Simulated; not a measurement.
Born–Oppenheimer molecular dynamics of CH$_{6}$BCl (9 atoms, charge 0, multiplicity 1). It starts at the highest image of a converged band, a first-order saddle point between two minima.

Method: RKS PBE/def2-SVP.

* ensemble: NVE (velocity Verlet)
* time step: 0.5 fs
* steps asked: 200
* starting velocities drawn for: 300 K
* seed: 5105

Frames 0.5 fs apart, positions in Å.

Velocities at 0.0 fs (Å/ps):

```
B -4.16 -4.21 -4.21
H -5.09 -3.62 39.63
H 2.61 -2.68 -1.80
C 3.32 2.07 1.64
H 3.61 -15.80 6.05
H 3.64 -1.25 -25.58
H 5.56 -0.93 36.36
Cl -0.13 0.72 -0.60
H -0.68 19.27 -7.95
```

```xyz
9
Properties=species:S:1:pos:R:3 time_fs=0.0 energy_less_start_eV=0.000 T=300
B -0.057 -0.099 0.113
H -0.201 0.105 1.369
H 1.034 0.280 -0.253
C -1.382 -0.013 -0.727
H -2.249 -0.531 -0.273
H -1.651 1.064 -0.820
H -1.242 -0.393 -1.760
Cl 0.363 -2.268 0.560
H 0.040 -1.069 1.321
9
Properties=species:S:1:pos:R:3 time_fs=0.5 energy_less_start_eV=0.008 T=291
B -0.059 -0.102 0.111
H -0.204 0.103 1.389
H 1.035 0.279 -0.254
C -1.380 -0.012 -0.727
H -2.247 -0.539 -0.270
H -1.650 1.063 -0.833
H -1.239 -0.393 -1.741
Cl 0.363 -2.267 0.559
H 0.040 -1.059 1.317
9
Properties=species:S:1:pos:R:3 time_fs=1.0 energy_less_start_eV=0.031 T=266
B -0.061 -0.104 0.108
H -0.206 0.101 1.408
H 1.036 0.277 -0.255
C -1.379 -0.011 -0.726
H -2.245 -0.546 -0.267
H -1.648 1.063 -0.846
H -1.236 -0.394 -1.724
Cl 0.363 -2.267 0.559
H 0.040 -1.050 1.313
9
Properties=species:S:1:pos:R:3 time_fs=1.5 energy_less_start_eV=0.062 T=233
B -0.064 -0.106 0.106
H -0.209 0.099 1.426
H 1.037 0.276 -0.255
C -1.377 -0.009 -0.725
H -2.243 -0.553 -0.265
H -1.646 1.062 -0.858
H -1.233 -0.396 -1.710
Cl 0.363 -2.267 0.559
H 0.039 -1.040 1.309
9
Properties=species:S:1:pos:R:3 time_fs=2.0 energy_less_start_eV=0.094 T=198
B -0.065 -0.108 0.105
H -0.211 0.096 1.442
H 1.038 0.274 -0.256
C -1.376 -0.008 -0.723
H -2.240 -0.560 -0.262
H -1.645 1.062 -0.870
H -1.229 -0.399 -1.698
Cl 0.363 -2.266 0.559
H 0.039 -1.029 1.306
9
Properties=species:S:1:pos:R:3 time_fs=2.5 energy_less_start_eV=0.118 T=172
B -0.067 -0.110 0.103
H -0.212 0.093 1.456
H 1.038 0.273 -0.256
C -1.375 -0.007 -0.722
H -2.236 -0.565 -0.260
H -1.643 1.061 -0.882
H -1.224 -0.404 -1.691
Cl 0.363 -2.266 0.558
H 0.038 -1.018 1.304
9
Properties=species:S:1:pos:R:3 time_fs=3.0 energy_less_start_eV=0.131 T=158
B -0.069 -0.112 0.102
H -0.214 0.090 1.467
H 1.037 0.271 -0.255
C -1.374 -0.006 -0.720
H -2.231 -0.569 -0.259
H -1.642 1.060 -0.893
H -1.219 -0.411 -1.688
Cl 0.363 -2.265 0.558
H 0.037 -1.007 1.302
9
Properties=species:S:1:pos:R:3 time_fs=3.5 energy_less_start_eV=0.132 T=156
B -0.070 -0.114 0.101
H -0.215 0.086 1.476
H 1.036 0.270 -0.255
C -1.373 -0.005 -0.717
H -2.226 -0.573 -0.258
H -1.641 1.059 -0.904
H -1.213 -0.419 -1.688
Cl 0.363 -2.265 0.558
H 0.036 -0.995 1.301
9
Properties=species:S:1:pos:R:3 time_fs=4.0 energy_less_start_eV=0.126 T=162
B -0.071 -0.116 0.100
H -0.216 0.082 1.482
H 1.034 0.268 -0.254
C -1.372 -0.004 -0.715
H -2.221 -0.574 -0.258
H -1.640 1.058 -0.914
H -1.207 -0.429 -1.693
Cl 0.362 -2.265 0.557
H 0.034 -0.983 1.301
9
Properties=species:S:1:pos:R:3 time_fs=4.5 energy_less_start_eV=0.119 T=169
B -0.073 -0.118 0.099
H -0.216 0.077 1.486
H 1.032 0.266 -0.252
C -1.372 -0.002 -0.712
H -2.215 -0.575 -0.258
H -1.640 1.057 -0.923
H -1.200 -0.440 -1.699
Cl 0.362 -2.264 0.557
H 0.033 -0.970 1.302
9
Properties=species:S:1:pos:R:3 time_fs=5.0 energy_less_start_eV=0.115 T=174
B -0.073 -0.120 0.099
H -0.216 0.072 1.487
H 1.028 0.265 -0.250
C -1.371 -0.001 -0.710
H -2.209 -0.575 -0.258
H -1.640 1.056 -0.932
H -1.192 -0.452 -1.707
Cl 0.362 -2.264 0.556
H 0.031 -0.957 1.303
9
Properties=species:S:1:pos:R:3 time_fs=5.5 energy_less_start_eV=0.115 T=174
B -0.074 -0.122 0.099
H -0.216 0.067 1.485
H 1.025 0.264 -0.247
C -1.371 0.000 -0.707
H -2.203 -0.574 -0.258
H -1.640 1.054 -0.940
H -1.185 -0.464 -1.715
Cl 0.362 -2.264 0.556
H 0.029 -0.943 1.306
```

Of the whole run (100 fs, mean temperature of the second half 969 K): The conserved energy stayed within 0.39 meV per atom of its start (net change -0.12 meV per atom), so the integration is sound. The kinetic energy rose, since the run started high on the potential surface and went downhill. It ends in pieces (CH4BCl + H2), so much of that is their flight and rotation, not heat. A run of 0.1 ps of so small a system gives no equilibrium averages. The orbitals stay closed-shell, which can raise the energy where a bond breaks towards radicals; this wasn't checked here.

Time of the run: 4.8 min on 1 thread of Arm Neoverse V2, with other jobs on the host, peak memory 0.14 GiB.
